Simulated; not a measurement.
Job for the program: U-PBE0/def2-TZVPP on CH3O (SMILES C[O]), 2S+1 = 2.

Input:
```yaml
crystal:
  periodic: [false, false, false]
  atoms:
    - {symbol: C, position_ang: [-0.56522395, 0.03465261, 0.06606785]}
    - {symbol: O, position_ang: [0.77695855, -0.07306728, -0.08236303]}
    - {symbol: H, position_ang: [-0.89959697, -0.05976549, 1.10886224]}
    - {symbol: H, position_ang: [-0.81233544, 1.06879506, -0.24375621]}
    - {symbol: H, position_ang: [-1.13430686, -0.62812390, -0.60102448]}
basis:
  gaussian:
    orbitals: def2-TZVPP
hamiltonian:
  xc: {name: PBE0}
magnetization: {spin_polarized: true, initial_magnetization: 1}
accuracy: high
phonons: {}
```

Program output:

```
WARN dft: RAYON_NUM_THREADS=1 ignored (pool sized by the plan → 1); use --threads N
Functional definition: PBE0
integrals: 0.14 GiB planned
1943 factors; integrals over basis functions are off by at most 2.0e-9 eV
mean field: 0.52 GiB planned
mean field evaluation 1: about -3125.7532 eV, gradient 2.5e1 eV
mean field evaluation 2: about -3125.6489 eV, gradient 2.6e1 eV
mean field evaluation 4: about -3128.4083 eV, gradient 2.0e0 eV
mean field evaluation 8: about -3128.4725 eV, gradient 6.3e-2 eV
mean field evaluation 16: about -3128.4726 eV, gradient 3.9e-5 eV
mean field evaluation 32: about -3128.4034 eV, gradient 2.2e-1 eV
mean field -3128.47256828 eV, -114.9692463295 hartree, gradient 2.8e-8 eV, S^2 0.754121; 1 other end points of the search recorded, 0 dependent functions left out
the calculation of the forces begins
reference -3128.47257027 eV, -114.9692464026 hartree; 9, 8 occupied and 95, 96 virtual orbitals, 1943 factors
these checks for a lower state are left out or cut short: stability, starts, cluster_reference, orbital_swaps, neighbouring_geometries, increment
integrals: 0.14 GiB planned
1943 factors; integrals over basis functions are off by at most 2.0e-9 eV
mean field: 0.52 GiB planned
mean field -3128.47242820 eV, -114.9692411814 hartree, gradient 2.4e-8 eV, S^2 0.754098; 0 other end points of the search recorded, 0 dependent functions left out
the calculation of the forces begins
reference -3128.47243019 eV, -114.9692412545 hartree; 9, 8 occupied and 95, 96 virtual orbitals, 1943 factors
these checks for a lower state are left out or cut short: stability, starts, cluster_reference, orbital_swaps, neighbouring_geometries, increment
integrals: 0.14 GiB planned
1943 factors; integrals over basis functions are off by at most 2.0e-9 eV
mean field: 0.52 GiB planned
mean field -3128.47242942 eV, -114.9692412264 hartree, gradient 2.4e-8 eV, S^2 0.754144; 0 other end points of the search recorded, 0 dependent functions left out
the calculation of the forces begins
reference -3128.47243141 eV, -114.9692412995 hartree; 9, 8 occupied and 95, 96 virtual orbitals, 1943 factors
these checks for a lower state are left out or cut short: stability, starts, cluster_reference, orbital_swaps, neighbouring_geometries, increment
integrals: 0.14 GiB planned
1943 factors; integrals over basis functions are off by at most 2.0e-9 eV
mean field: 0.52 GiB planned
mean field evaluation 64: about -3128.4724 eV, gradient 2.3e-8 eV
mean field -3128.47243008 eV, -114.9692412507 hartree, gradient 2.5e-8 eV, S^2 0.754138; 0 other end points of the search recorded, 0 dependent functions left out
the calculation of the forces begins
reference -3128.47243207 eV, -114.9692413238 hartree; 9, 8 occupied and 95, 96 virtual orbitals, 1943 factors
these checks for a lower state are left out or cut short: stability, starts, cluster_reference, orbital_swaps, neighbouring_geometries, increment
integrals: 0.14 GiB planned
1943 factors; integrals over basis functions are off by at most 2.0e-9 eV
mean field: 0.52 GiB planned
mean field -3128.47243017 eV, -114.9692412538 hartree, gradient 2.4e-8 eV, S^2 0.754104; 0 other end points of the search recorded, 0 dependent functions left out
the calculation of the forces begins
reference -3128.47243215 eV, -114.9692413269 hartree; 9, 8 occupied and 95, 96 virtual orbitals, 1943 factors
these checks for a lower state are left out or cut short: stability, starts, cluster_reference, orbital_swaps, neighbouring_geometries, increment
integrals: 0.14 GiB planned
1943 factors; integrals over basis functions are off by at most 2.0e-9 eV
mean field: 0.52 GiB planned
mean field -3128.47255874 eV, -114.9692459788 hartree, gradient 2.2e-8 eV, S^2 0.754121; 0 other end points of the search recorded, 0 dependent functions left out
the calculation of the forces begins
reference -3128.47256073 eV, -114.9692460519 hartree; 9, 8 occupied and 95, 96 virtual orbitals, 1943 factors
these checks for a lower state are left out or cut short: stability, starts, cluster_reference, orbital_swaps, neighbouring_geometries, increment
integrals: 0.14 GiB planned
1943 factors; integrals over basis functions are off by at most 2.0e-9 eV
mean field: 0.52 GiB planned
mean field -3128.47255892 eV, -114.9692459853 hartree, gradient 2.1e-8 eV, S^2 0.754120; 0 other end points of the search recorded, 0 dependent functions left out
the calculation of the forces begins
reference -3128.47256091 eV, -114.9692460584 hartree; 9, 8 occupied and 95, 96 virtual orbitals, 1943 factors
these checks for a lower state are left out or cut short: stability, starts, cluster_reference, orbital_swaps, neighbouring_geometries, increment
integrals: 0.14 GiB planned
1943 factors; integrals over basis functions are off by at most 2.0e-9 eV
mean field: 0.52 GiB planned
mean field evaluation 96: about -3128.4725 eV, gradient 2.4e-4 eV
mean field -3128.47250687 eV, -114.9692440727 hartree, gradient 2.1e-8 eV, S^2 0.754112; 0 other end points of the search recorded, 0 dependent functions left out
the calculation of the forces begins
reference -3128.47250886 eV, -114.9692441458 hartree; 9, 8 occupied and 95, 96 virtual orbitals, 1943 factors
these checks for a lower state are left out or cut short: stability, starts, cluster_reference, orbital_swaps, neighbouring_geometries, increment
integrals: 0.14 GiB planned
1943 factors; integrals over basis functions are off by at most 2.0e-9 eV
mean field: 0.52 GiB planned
mean field -3128.47250484 eV, -114.9692439981 hartree, gradient 2.2e-8 eV, S^2 0.754129; 0 other end points of the search recorded, 0 dependent functions left out
the calculation of the forces begins
reference -3128.47250683 eV, -114.9692440713 hartree; 9, 8 occupied and 95, 96 virtual orbitals, 1943 factors
these checks for a lower state are left out or cut short: stability, starts, cluster_reference, orbital_swaps, neighbouring_geometries, increment
integrals: 0.14 GiB planned
1943 factors; integrals over basis functions are off by at most 2.0e-9 eV
mean field: 0.52 GiB planned
mean field -3128.47254470 eV, -114.9692454628 hartree, gradient 3.5e-8 eV, S^2 0.754119; 0 other end points of the search recorded, 0 dependent functions left out
the calculation of the forces begins
reference -3128.47254669 eV, -114.9692455359 hartree; 9, 8 occupied and 95, 96 virtual orbitals, 1943 factors
these checks for a lower state are left out or cut short: stability, starts, cluster_reference, orbital_swaps, neighbouring_geometries, increment
integrals: 0.14 GiB planned
1943 factors; integrals over basis functions are off by at most 2.0e-9 eV
mean field: 0.52 GiB planned
mean field evaluation 128: about -3128.4725 eV, gradient 1.6e-8 eV
mean field -3128.47254495 eV, -114.9692454719 hartree, gradient 3.4e-8 eV, S^2 0.754122; 0 other end points of the search recorded, 0 dependent functions left out
the calculation of the forces begins
reference -3128.47254694 eV, -114.9692455450 hartree; 9, 8 occupied and 95, 96 virtual orbitals, 1943 factors
these checks for a lower state are left out or cut short: stability, starts, cluster_reference, orbital_swaps, neighbouring_geometries, increment
integrals: 0.14 GiB planned
1943 factors; integrals over basis functions are off by at most 2.0e-9 eV
mean field: 0.52 GiB planned
mean field -3128.47255612 eV, -114.9692458827 hartree, gradient 3.5e-8 eV, S^2 0.754124; 0 other end points of the search recorded, 0 dependent functions left out
the calculation of the forces begins
reference -3128.47255811 eV, -114.9692459558 hartree; 9, 8 occupied and 95, 96 virtual orbitals, 1943 factors
these checks for a lower state are left out or cut short: stability, starts, cluster_reference, orbital_swaps, neighbouring_geometries, increment
integrals: 0.14 GiB planned
1943 factors; integrals over basis functions are off by at most 2.0e-9 eV
mean field: 0.52 GiB planned
mean field -3128.47255572 eV, -114.9692458680 hartree, gradient 3.8e-8 eV, S^2 0.754117; 0 other end points of the search recorded, 0 dependent functions left out
the calculation of the forces begins
reference -3128.47255771 eV, -114.9692459411 hartree; 9, 8 occupied and 95, 96 virtual orbitals, 1943 factors
these checks for a lower state are left out or cut short: stability, starts, cluster_reference, orbital_swaps, neighbouring_geometries, increment
integrals: 0.14 GiB planned
1943 factors; integrals over basis functions are off by at most 2.0e-9 eV
mean field: 0.52 GiB planned
mean field -3128.47247853 eV, -114.9692430313 hartree, gradient 2.4e-8 eV, S^2 0.754122; 0 other end points of the search recorded, 0 dependent functions left out
the calculation of the forces begins
reference -3128.47248052 eV, -114.9692431045 hartree; 9, 8 occupied and 95, 96 virtual orbitals, 1943 factors
these checks for a lower state are left out or cut short: stability, starts, cluster_reference, orbital_swaps, neighbouring_geometries, increment
integrals: 0.14 GiB planned
1943 factors; integrals over basis functions are off by at most 2.0e-9 eV
mean field: 0.52 GiB planned
mean field evaluation 160: about -3128.4725 eV, gradient 1.7e-8 eV
mean field -3128.47247783 eV, -114.9692430056 hartree, gradient 3.1e-8 eV, S^2 0.754119; 0 other end points of the search recorded, 0 dependent functions left out
the calculation of the forces begins
reference -3128.47247982 eV, -114.9692430787 hartree; 9, 8 occupied and 95, 96 virtual orbitals, 1943 factors
these checks for a lower state are left out or cut short: stability, starts, cluster_reference, orbital_swaps, neighbouring_geometries, increment
integrals: 0.14 GiB planned
1943 factors; integrals over basis functions are off by at most 2.0e-9 eV
mean field: 0.52 GiB planned
mean field -3128.47247967 eV, -114.9692430732 hartree, gradient 1.6e-8 eV, S^2 0.754138; 0 other end points of the search recorded, 0 dependent functions left out
the calculation of the forces begins
reference -3128.47248166 eV, -114.9692431463 hartree; 9, 8 occupied and 95, 96 virtual orbitals, 1943 factors
these checks for a lower state are left out or cut short: stability, starts, cluster_reference, orbital_swaps, neighbouring_geometries, increment
integrals: 0.14 GiB planned
1943 factors; integrals over basis functions are off by at most 2.0e-9 eV
mean field: 0.52 GiB planned
mean field -3128.47247926 eV, -114.9692430578 hartree, gradient 1.6e-8 eV, S^2 0.754104; 0 other end points of the search recorded, 0 dependent functions left out
the calculation of the forces begins
reference -3128.47248124 eV, -114.9692431309 hartree; 9, 8 occupied and 95, 96 virtual orbitals, 1943 factors
these checks for a lower state are left out or cut short: stability, starts, cluster_reference, orbital_swaps, neighbouring_geometries, increment
integrals: 0.14 GiB planned
1943 factors; integrals over basis functions are off by at most 2.0e-9 eV
mean field: 0.52 GiB planned
mean field -3128.47255529 eV, -114.9692458521 hartree, gradient 3.5e-8 eV, S^2 0.754115; 0 other end points of the search recorded, 0 dependent functions left out
the calculation of the forces begins
reference -3128.47255728 eV, -114.9692459252 hartree; 9, 8 occupied and 95, 96 virtual orbitals, 1943 factors
these checks for a lower state are left out or cut short: stability, starts, cluster_reference, orbital_swaps, neighbouring_geometries, increment
integrals: 0.14 GiB planned
1943 factors; integrals over basis functions are off by at most 2.0e-9 eV
mean field: 0.52 GiB planned
mean field evaluation 192: about -3128.4726 eV, gradient 1.2e-7 eV
mean field -3128.47255569 eV, -114.9692458667 hartree, gradient 3.7e-8 eV, S^2 0.754126; 0 other end points of the search recorded, 0 dependent functions left out
the calculation of the forces begins
reference -3128.47255768 eV, -114.9692459399 hartree; 9, 8 occupied and 95, 96 virtual orbitals, 1943 factors
Total energy: -3128.47257027 eV, -114.9692464026 hartree
Atom 0 at    -0.565224     0.034653     0.066068 Å, force    -0.000253    -0.000023     0.000042 eV/Å
Atom 1 at     0.776959    -0.073067    -0.082363 Å, force     0.000487    -0.000054    -0.000049 eV/Å
Atom 2 at    -0.899597    -0.059765     1.108862 Å, force    -0.000061     0.000075    -0.000018 eV/Å
Atom 3 at    -0.812335     1.068795    -0.243756 Å, force    -0.000112    -0.000074     0.000040 eV/Å
Atom 4 at    -1.134307    -0.628124    -0.601024 Å, force    -0.000061     0.000076    -0.000015 eV/Å
Dipole moment:    -0.409520     0.076653     0.030734 e Å
Vibrations: 688.56 961.28 1141.44 1355.72 1359.05 1510.36 2918.68 2992.34 3036.39 cm⁻¹, zero-point energy 0.989630 eV
```

Self-consistency was reached.

Cost: roughly 90 core-seconds.
